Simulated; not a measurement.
# Which is lower?

The two ends of one reaction step of C3H6O2, singlet (PBE0-D4/def2-TZVP).

A:

| atom | x (Å) | y (Å) | z (Å) |
| --- | --- | --- | --- |
| H1 | 2.1413 | 0.6736 | 1.3556 |
| C2 | 1.6326 | 0.7174 | 0.3961 |
| C3 | 0.3168 | 0.0092 | 0.4942 |
| O4 | -0.3340 | 0.0370 | -0.6782 |
| C5 | -1.6008 | -0.6121 | -0.6842 |
| O6 | -0.1213 | -0.5204 | 1.4791 |
| H7 | 2.2483 | 0.2532 | -0.3766 |
| H8 | 1.4735 | 1.7571 | 0.1039 |
| H9 | -1.4930 | -1.6689 | -0.4357 |
| H10 | -1.9897 | -0.4966 | -1.6936 |
| H11 | -2.2738 | -0.1496 | 0.0392 |

B:

```tsv
atom	x (Å)	y (Å)	z (Å)
H1	0.6098	0.1908	2.0476
C2	1.6963	0.8064	-0.0440
C3	0.4536	0.3771	0.1743
O4	-0.4221	0.2084	-0.8215
C5	-1.4605	-0.7404	-0.6358
O6	-0.0813	0.1023	1.3856
H7	2.0369	0.9690	-1.0545
H8	2.3592	1.0319	0.7794
H9	-1.0542	-1.7284	-0.4018
H10	-1.9911	-0.7812	-1.5853
H11	-2.1467	-0.4359	0.1559
```

Program: an electronic-structure code. Basis: def2-TZVPP. Cores are frozen in the correlated methods. B3LYP uses VWN-RPA correlation.

Question: Which structure is lower at CCSD(T), and by how much? (Judge from chemistry; the value comes from the calculation.)

Answer: By the calculation: A, by 1.291 eV (electronic energy, against the other). By their contacts, A is C₃H₆O₂ (COC(C)=O) and B is C₃H₆O₂ (C=C(O)OC).

All methods give the same order:

| method | E(B) − E(A) (eV) |
| --- | --- |
| SPW92 | 1.158 |
| PBE-D4 | 1.269 |
| BLYP-D4 | 1.278 |
| r2SCAN-D4 | 1.290 |
| B97M-V | 1.300 |
| PBE0-D4 | 1.260 |
| B3LYP-D4 | 1.267 |
| r2SCAN0-D4 | 1.271 |
| BHLYP-D4 | 1.271 |
| CAM-B3LYP-D4 | 1.275 |
| wB97X-V | 1.331 |
| wB97M-V | 1.265 |
| B2PLYP | 1.311 |
| PBE-QIDH | 1.301 |
| RPA on PBE | 1.312 |
| HF | 1.358 |
| MP2 | 1.314 |
| CCSD | 1.287 |
| CCSD(T) | 1.291 |

T1 diagnostic: at most 0.015.

For scale, one of the runs: CCSD(T)/def2-TZVPP, 239 basis functions, launched by `dft run in.yaml --threads 4 --pin off --events-out ev --progress --plain --max-ram 9574MiB`. The run took 110 s on 4 CPU threads of a Oxide Virtual Turin-like (shared host), with 5 GiB of host memory at its peak.
